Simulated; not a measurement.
Stretching the Al1–H2 bond in AlH (multiplicity 1 held). Energies count from the point at 1.662 Å.


Restricted levels (R-, RO-) in cc, def2 and unpolarised 6-31G sets keep to the state of the molecule at rest. Unrestricted levels (U-) break spin symmetry where that is lower. Active spaces are followed from rest. Full CI gives the lowest state of the spin. Levels need not reach the same state.

Frozen-core correlation.

Run with Gaussian orbitals.

| level | energy at R = 6.648 Å (kcal/mol) |
|---|---|
| U-HF/cc-pV(T+d)Z | 52.67 |
| R-PBE/cc-pV(T+d)Z | ___ |
| U-PBE/cc-pV(T+d)Z | 69.26 |
| U-wB97X-V/cc-pV(T+d)Z | 73.24 |
| U-SCS-MP2/cc-pV(T+d)Z | 68.76 |
| R-CCSD(T)/cc-pV(T+d)Z | 46.53 |
| R-CCSDT(Q)/cc-pV(T+d)Z | 71.07 |
| CASSCF(4,5)/cc-pV(T+d)Z | 68.04 |
| FCI/cc-pV(T+d)Z | 72.24 |

At this distance R-CCSD(T) falls far below full CI (46.53 against 72.24 kcal/mol), which is a failure of the method on a closed-shell reference as the bond breaks and not the bond's true energy.

Problem. Some entries are withheld; supply them.

Solution. 
- R-PBE/cc-pV(T+d)Z, energy at R = 6.648 Å (kcal/mol): 89.35

Doubts at one or more of the structures used: a spin-contaminated determinant (U-HF/cc-pV(T+d)Z, U-PBE/cc-pV(T+d)Z, U-wB97X-V/cc-pV(T+d)Z, U-SCS-MP2/cc-pV(T+d)Z); a restricted determinant that unrestricted orbitals would lower (R-PBE/cc-pV(T+d)Z, R-CCSD(T)/cc-pV(T+d)Z, R-CCSDT(Q)/cc-pV(T+d)Z); other coupled-cluster roots lie near (R-CCSD(T)/cc-pV(T+d)Z, R-CCSDT(Q)/cc-pV(T+d)Z); T1 above 0.05 (R-CCSD(T)/cc-pV(T+d)Z, R-CCSDT(Q)/cc-pV(T+d)Z).
